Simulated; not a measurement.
C3H6N2O can be A, `CN=C(O)C=N`, or B, `N/C=N\CC=O`.

Gas-phase electronic energies from the program, PBE0-D4/def2-TZVP geometries. CCSD(T)/CBS adds triple-zeta CCSD(T) − MP2 to the extrapolated MP2 energy (def2 sets, frozen cores). DFT in def2-TZVPP. B3LYP here is the variant with VWN-RPA as its local correlation; programs differ in this. One conformer a species, not always the lowest.

**Question.** Which is lower in electronic energy at CCSD(T)/CBS, and by how much? (An estimate is asked.)

**Answer.** Computed: B, by 17.3 kJ/mol.

**Question.** Give E(B) − E(A) in kJ/mol with PBE0-D4, CCSD/def2-TZVPP, MP2/def2-TZVPP, ωB97M-V, B3LYP, B2PLYP, PBE-D4. (Estimate.)

**Answer.** The calculation gave: PBE0-D4 -22.9, CCSD/def2-TZVPP -15.9, MP2/def2-TZVPP -20.4, ωB97M-V -20.5, B3LYP -20.3, B2PLYP -21.1, PBE-D4 -23.9. None reverses the order clearly.

Largest T1 diagnostic: 0.015.

Wall times of runs on species here (12 atoms): PBE-D4/def2-TZVPP single point (2 runs), 2.6 to 2.8 s each; CCSD(T)/def2-TZVPP single point (2 runs), 4.1 to 4.6 min each. They ran on 4 threads of Arm Neoverse V1. The hosts were shared, and the program was a development build.
